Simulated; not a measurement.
Born–Oppenheimer molecular dynamics of C2O2 (4 atoms, charge 0, multiplicity 1). It goes on from the last frame of an earlier run, with new velocities.

All numbers below come from an electronic-structure code, RKS LDA/6-31G*.

```
ensemble                      : NVE (velocity Verlet)
time step                     : 2 fs
steps asked                   : 166
starting velocities drawn for : 300 K
seed                          : 824996
```

Frames 4 fs apart, positions in Å.

Velocities at 220.0 fs (Å/ps):

```
O 0.49 3.82 2.57
C -1.00 -3.59 -5.70
C -0.15 0.32 2.61
O 0.38 -1.37 -0.25
```

```xyz
4
Properties=species:S:1:pos:R:3 time_fs=220.0 energy_less_start_eV=0.029 T=204
O 0.655 0.699 1.675
C 0.664 0.191 2.693
C -0.176 -0.065 -1.912
O 0.579 -0.876 -1.755
4
Properties=species:S:1:pos:R:3 time_fs=224.0 energy_less_start_eV=0.004 T=284
O 0.657 0.716 1.681
C 0.660 0.174 2.676
C -0.186 -0.054 -1.903
O 0.588 -0.890 -1.754
4
Properties=species:S:1:pos:R:3 time_fs=228.0 energy_less_start_eV=0.029 T=202
O 0.659 0.738 1.679
C 0.656 0.151 2.669
C -0.191 -0.048 -1.893
O 0.593 -0.898 -1.754
4
Properties=species:S:1:pos:R:3 time_fs=232.0 energy_less_start_eV=0.006 T=275
O 0.661 0.755 1.683
C 0.652 0.134 2.653
C -0.177 -0.062 -1.879
O 0.583 -0.892 -1.757
4
Properties=species:S:1:pos:R:3 time_fs=236.0 energy_less_start_eV=0.022 T=223
O 0.662 0.767 1.695
C 0.649 0.123 2.627
C -0.172 -0.066 -1.867
O 0.581 -0.893 -1.758
4
Properties=species:S:1:pos:R:3 time_fs=240.0 energy_less_start_eV=0.012 T=257
O 0.664 0.784 1.699
C 0.645 0.106 2.610
C -0.184 -0.052 -1.856
O 0.591 -0.907 -1.758
4
Properties=species:S:1:pos:R:3 time_fs=244.0 energy_less_start_eV=0.021 T=227
O 0.666 0.805 1.698
C 0.640 0.084 2.599
C -0.182 -0.052 -1.843
O 0.591 -0.912 -1.758
4
Properties=species:S:1:pos:R:3 time_fs=248.0 energy_less_start_eV=0.016 T=244
O 0.667 0.818 1.706
C 0.637 0.071 2.577
C -0.167 -0.067 -1.829
O 0.581 -0.904 -1.760
4
Properties=species:S:1:pos:R:3 time_fs=252.0 energy_less_start_eV=0.011 T=259
O 0.668 0.828 1.717
C 0.633 0.063 2.550
C -0.167 -0.065 -1.815
O 0.583 -0.909 -1.761
4
Properties=species:S:1:pos:R:3 time_fs=256.0 energy_less_start_eV=0.022 T=224
O 0.670 0.845 1.720
C 0.629 0.045 2.533
C -0.177 -0.051 -1.802
O 0.592 -0.923 -1.760
4
Properties=species:S:1:pos:R:3 time_fs=260.0 energy_less_start_eV=0.010 T=263
O 0.671 0.863 1.721
C 0.625 0.026 2.517
C -0.171 -0.057 -1.788
O 0.589 -0.923 -1.761
4
Properties=species:S:1:pos:R:3 time_fs=264.0 energy_less_start_eV=0.025 T=215
O 0.672 0.872 1.731
C 0.621 0.019 2.490
C -0.156 -0.071 -1.773
O 0.580 -0.915 -1.762
```

Of the whole run (332 fs, mean temperature of the second half 258 K): The conserved energy stayed within 0.97 meV per atom of its start (net change 0.83 meV per atom), so the integration is sound. A run of 0.33 ps of so small a system gives no equilibrium averages.

The run took 2.8 min on 1 CPU thread of a shared host.
